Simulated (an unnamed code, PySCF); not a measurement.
Gas-phase reaction in SMILES: CCCCCSC + 6 [H][H] (H2) -> 6 C (CH4) + S (H2S)
Structures are relaxed separately at B3LYP-D3(BJ)/def2-TZVP in the unnamed code, one conformer each, not searched for the lowest.
Geometry of the first species:
SMILES: CCCCCSC
```xyz
21

C     -4.0240     0.6980    -0.4231
C     -2.6320     0.9168     0.1623
C     -1.6161    -0.1222    -0.3064
C     -0.2219     0.0896     0.2813
C      0.7784    -0.9545    -0.1996
S      2.4513    -0.8050     0.5000
C      3.0148     0.7162    -0.3087
H     -4.7289     1.4538    -0.0722
H     -4.0029     0.7437    -1.5147
H     -4.4186    -0.2814    -0.1420
H     -2.2738     1.9159    -0.1064
H     -2.6863     0.8977     1.2555
H     -1.5582    -0.1021    -1.4005
H     -1.9742    -1.1231    -0.0401
H      0.1313     1.0895     0.0140
H     -0.2688     0.0603     1.3732
H      0.8565    -0.9459    -1.2900
H      0.4490    -1.9549     0.0890
H      4.0565     0.8562    -0.0235
H      2.4446     1.5852     0.0166
H      2.9575     0.6218    -1.3938
```
Charge 0, spin multiplicity 1.

Property: energy of full hydrogenation (enthalpy at 298 K, with B3LYP-D3(BJ) rigid-rotor harmonic-oscillator terms from PySCF), in kcal/mol. Cores are frozen in the correlated levels unless marked. No spin-orbit coupling. No relativistic terms. Basis-set limits of correlation are two-point, X^-3; Hartree-Fock from the larger set. [CCSD(T)-MP2]/basis is that difference in the basis named.

From measured enthalpies of formation at 298 K: -82.7 kcal/mol (CCCCCSC -29.1, CRC Handbook; [H][H] (H2) 0.0, ATcT 1.112; C (CH4) -17.8, ATcT 1.112; S (H2S) -4.9, G2/97 table). It holds spin-orbit effects, and any other conformers, which the calculations lack, and core correlation, which the frozen-core levels lack. This is an older compilation, not checked against later work.

```json
[
 {"level": "PBE0-D4/def2-TZVPD", "program": "unnamed code + dftd4", "energy of full hydrogenation (kcal/mol)": "-82.7", "error against measurement": "0.0"},
 {"level": "wB97X/def2-TZVPD", "program": "unnamed code", "energy of full hydrogenation (kcal/mol)": "-89.5", "error against measurement": "-6.8"},
 {"level": "CCSD/6-31G", "program": "unnamed code", "energy of full hydrogenation (kcal/mol)": "-75.2", "error against measurement": "7.5"},
 {"level": "CCSD(T)/cc-pV(D+d)Z", "program": "unnamed code", "energy of full hydrogenation (kcal/mol)": "-84.7", "error against measurement": "-2.0"},
 {"level": "CCSD(T)/aug-cc-pV(T+d)Z", "program": "unnamed code", "energy of full hydrogenation (kcal/mol)": "-82.3", "error against measurement": "0.4"},
 {"level": "RI-MP2/CBS(cc-pV(T+d)Z,cc-pV(Q+d)Z)+[CCSD(T)-MP2]/cc-pV(T+d)Z", "program": "unnamed code", "energy of full hydrogenation (kcal/mol)": "-81.9", "error against measurement": "0.8"},
 {"level": "RI-MP2/CBS(aug-cc-pV(T+d)Z,aug-cc-pV(Q+d)Z)+[CCSD(T)-MP2]/aug-cc-pV(T+d)Z", "program": "unnamed code", "energy of full hydrogenation (kcal/mol)": "-81.6", "error against measurement": "1.1"}
]
```
